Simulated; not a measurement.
Counterpoise correction, worked out

The pair of CH4 (SMILES C, atoms 1–5) and CH2O2 (SMILES OC=O, atoms 6–10), both closed shells, in one local arrangement (a lower one may exist), relaxed at PBE0-D4/def2-TZVP:

```
atom    x (Å)    y (Å)    z (Å)
  C1  -0.1892  -0.1610  -1.7841
  H2  -0.3553   0.0734  -2.8349
  H3  -0.2745   0.7536  -1.1959
  H4   0.8101  -0.5862  -1.6756
  H5  -0.9416  -0.8851  -1.4665
  O6   0.2957  -0.7594   1.5067
  C7   0.1930   0.4209   2.1174
  O8  -0.0418   1.4611   1.5773
  H9   0.1466  -0.6149   0.5583
 H10   0.3569   0.2977   3.1975
```

Basis: def2-TZVPPD; cores frozen in the correlated methods.

CCSD(T) total energies in eV:

| system | geometry | basis functions | energy |
| --- | --- | --- | --- |
| pair | pair | all | -6257.40377 |
| CH4 | as in the pair | all (partner as ghosts) | -1100.41700 |
| CH2O2 | as in the pair | all (partner as ghosts) | -5156.92074 |
| CH4 | as in the pair | its own | -1100.41052 |
| CH2O2 | as in the pair | its own | -5156.91008 |
| CH4 | free (PBE0-D4 minimum) | its own | -1100.41235 |
| CH2O2 | free (PBE0-D4 minimum) | its own | -5156.91088 |

Question: Work out the interaction energy with and without the counterpoise correction, the superposition error, and the binding energy from the relaxed fragments.

Answer: Without correction: -6257.40377 − (-1100.41052) − (-5156.91008) = -0.08317 eV.
With correction (each fragment in the whole basis): -6257.40377 − (-1100.41700) − (-5156.92074) = -0.06603 eV = -1.52 kcal/mol.
The superposition error is the difference, 0.01714 eV, 21 % of the uncorrected value: each fragment borrows its partner's functions.
Deformation from the free shapes: 0.00183 eV for CH4 and 0.00080 eV for CH2O2.
Binding energy from relaxed fragments: -0.06603 + 0.00183 + 0.00080 = -0.06340 eV = -1.46 kcal/mol (electronic, without zero-point energy; negative means bound). For comparison, the corrected interaction energy by CCSD(T) at an estimated basis limit (MP2 extrapolated from triple and quadruple zeta, plus CCSD(T) − MP2 in triple zeta) is -0.076 eV; triple zeta with the correction binds less.

T1 diagnostic: at most 0.017.

For scale, one of the runs: CCSD(T)/def2-TZVPPD, 256 basis functions, launched by `dft run in.yaml --threads 4 --pin off --events-out ev --progress --plain --max-ram 9574MiB`. Time: 83 s of wall clock on 4 CPU threads of an Intel Xeon Platinum 8375C; the host was shared. Peak host memory: 6.1 GiB.
